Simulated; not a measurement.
Consider the substitution at a C–C bond: `CCC(C)C` + HCl → `CCC(C)Cl` + CH₄.

Computed with an electronic-structure code on PBE0-D4/def2-TZVP structures; ΔE is electronic, products minus reactants. CCSD(T)/CBS adds triple-zeta CCSD(T) − MP2 to the extrapolated MP2 energy (def2 sets, frozen cores). This one scheme is used for every species. Functionals use def2-TZVPP. B3LYP here is the variant with VWN-RPA as its local correlation; programs differ in this. HSE06 is defined as in plane-wave codes. Each species was taken in one conformer, which may not be the lowest.

```json
{"level": "LDA (SPW92)", "ΔE (kcal/mol)": "-0.1", "difference from CCSD(T)/CBS": "0.1"}
{"level": "PBE-D4", "ΔE (kcal/mol)": "-1.5", "difference from CCSD(T)/CBS": "-1.3"}
{"level": "revPBE-D4", "ΔE (kcal/mol)": "-1.2", "difference from CCSD(T)/CBS": "-1.0"}
{"level": "BLYP-D4", "ΔE (kcal/mol)": "-2.4", "difference from CCSD(T)/CBS": "-2.2"}
{"level": "B97M-V", "ΔE (kcal/mol)": "-1.0", "difference from CCSD(T)/CBS": "-0.8"}
{"level": "PBE0-D4", "ΔE (kcal/mol)": "-0.7", "difference from CCSD(T)/CBS": "-0.5"}
{"level": "B3LYP-D4", "ΔE (kcal/mol)": "-1.6", "difference from CCSD(T)/CBS": "-1.4"}
{"level": "r2SCAN0-D4", "ΔE (kcal/mol)": "-0.8", "difference from CCSD(T)/CBS": "-0.6"}
{"level": "HSE06-D4", "ΔE (kcal/mol)": "-0.7", "difference from CCSD(T)/CBS": "-0.5"}
{"level": "BHLYP-D4", "ΔE (kcal/mol)": "-1.0", "difference from CCSD(T)/CBS": "-0.8"}
{"level": "CAM-B3LYP-D4", "ΔE (kcal/mol)": "-0.7", "difference from CCSD(T)/CBS": "-0.5"}
{"level": "ωB97X-V", "ΔE (kcal/mol)": "-0.7", "difference from CCSD(T)/CBS": "-0.5"}
{"level": "ωB97M-V", "ΔE (kcal/mol)": "-0.7", "difference from CCSD(T)/CBS": "-0.5"}
{"level": "B2PLYP", "ΔE (kcal/mol)": "-1.3", "difference from CCSD(T)/CBS": "-1.1"}
{"level": "PBE-QIDH", "ΔE (kcal/mol)": "-0.1", "difference from CCSD(T)/CBS": "0.1"}
{"level": "PBE", "ΔE (kcal/mol)": "-1.8", "difference from CCSD(T)/CBS": "-1.6"}
{"level": "revPBE", "ΔE (kcal/mol)": "-2.3", "difference from CCSD(T)/CBS": "-2.1"}
{"level": "BLYP", "ΔE (kcal/mol)": "-2.8", "difference from CCSD(T)/CBS": "-2.6"}
{"level": "PBE0", "ΔE (kcal/mol)": "-0.9", "difference from CCSD(T)/CBS": "-0.7"}
{"level": "B3LYP", "ΔE (kcal/mol)": "-1.9", "difference from CCSD(T)/CBS": "-1.7"}
{"level": "r2SCANh", "ΔE (kcal/mol)": "-1.4", "difference from CCSD(T)/CBS": "-1.2"}
{"level": "r2SCAN0", "ΔE (kcal/mol)": "-1.0", "difference from CCSD(T)/CBS": "-0.8"}
{"level": "HSE06", "ΔE (kcal/mol)": "-0.9", "difference from CCSD(T)/CBS": "-0.7"}
{"level": "BHLYP", "ΔE (kcal/mol)": "-1.0", "difference from CCSD(T)/CBS": "-0.8"}
{"level": "CAM-B3LYP", "ΔE (kcal/mol)": "-0.9", "difference from CCSD(T)/CBS": "-0.7"}
{"level": "LC-ωPBE", "ΔE (kcal/mol)": "0.1", "difference from CCSD(T)/CBS": "0.3"}
{"level": "RPA@PBE/def2-TZVPP", "ΔE (kcal/mol)": "0.7", "difference from CCSD(T)/CBS": "0.9"}
{"level": "HF/def2-SVP", "ΔE (kcal/mol)": "0.2", "difference from CCSD(T)/CBS": "0.4"}
{"level": "MP2/def2-SVP", "ΔE (kcal/mol)": "1.7", "difference from CCSD(T)/CBS": "1.9"}
{"level": "CCSD(T)/def2-SVP", "ΔE (kcal/mol)": "1.8", "difference from CCSD(T)/CBS": "2.0"}
{"level": "HF/def2-TZVPP", "ΔE (kcal/mol)": "-1.0", "difference from CCSD(T)/CBS": "-0.8"}
{"level": "MP2/def2-TZVPP", "ΔE (kcal/mol)": "0.1", "difference from CCSD(T)/CBS": "0.3"}
{"level": "SCS-MP2/def2-TZVPP", "ΔE (kcal/mol)": "-0.1", "difference from CCSD(T)/CBS": "0.1"}
{"level": "CCSD/def2-TZVPP", "ΔE (kcal/mol)": "1.0", "difference from CCSD(T)/CBS": "1.2"}
{"level": "CCSD(T)/def2-TZVPP", "ΔE (kcal/mol)": "0.6", "difference from CCSD(T)/CBS": "0.8"}
{"level": "HF/def2-QZVPP", "ΔE (kcal/mol)": "-0.9", "difference from CCSD(T)/CBS": "-0.7"}
{"level": "MP2/def2-QZVPP", "ΔE (kcal/mol)": "-0.3", "difference from CCSD(T)/CBS": "-0.1"}
{"level": "SCS-MP2/def2-QZVPP", "ΔE (kcal/mol)": "-0.5", "difference from CCSD(T)/CBS": "-0.3"}
{"level": "MP2/CBS(def2)", "ΔE (kcal/mol)": "-0.7", "difference from CCSD(T)/CBS": "-0.5"}
{"level": "CCSD/CBS(def2)", "ΔE (kcal/mol)": "0.2", "difference from CCSD(T)/CBS": "0.4"}
{"level": "CCSD(T)/CBS", "ΔE (kcal/mol)": "-0.2", "difference from CCSD(T)/CBS": "0"}
```

Largest T1 diagnostic among the species: 0.009.

In def2-TZVPP, CCSD(T) changes the Hartree–Fock value by +1.6 kcal/mol (the triples alone add −0.4 kcal/mol) and MP2 changes it by +1.1 kcal/mol. From BLYP to BHLYP (50 % exact exchange), in def2-TZVPP and without D4, ΔE moves by +1.8 kcal/mol.

CCSD(T)/CBS has its own doubt, a few kJ/mol and more with outer-core shells, so smaller differences from it don't rank the levels.

Wall-clock times of runs on species here (2 to 17 atoms): BLYP-D4/def2-TZVPP single point (4 runs), 0.2 to 22 s each on 2 to 4 threads, plus one NVIDIA H100 GPU for one of the runs; PBE0-D4/def2-TZVP vibrational analysis (3 runs), 1.5 s to 3.1 min each on 2 to 4 threads; CCSD(T)/def2-QZVPP single point (2 runs), 0.95 to 4.8 s each on 2 threads; CCSD(T)/def2-SVP single point (4 runs), 0.1 to 23 s each on 2 to 4 threads, plus one NVIDIA H100 GPU for one of the runs; LC-wPBE/def2-TZVPP single point (2 runs), 2.7 to 16 s each on 2 to 4 threads, plus one NVIDIA H100 GPU for one of the runs; MP2/def2-QZVPP single point (2 runs), 24 to 34 s each on 2 to 4 threads, plus one NVIDIA H100 GPU for one of the runs. They ran on AMD EPYC 7R13 or Arm Neoverse V2 (where recorded). Some hosts and some GPUs were shared, so the times are rough. The program was a development build.
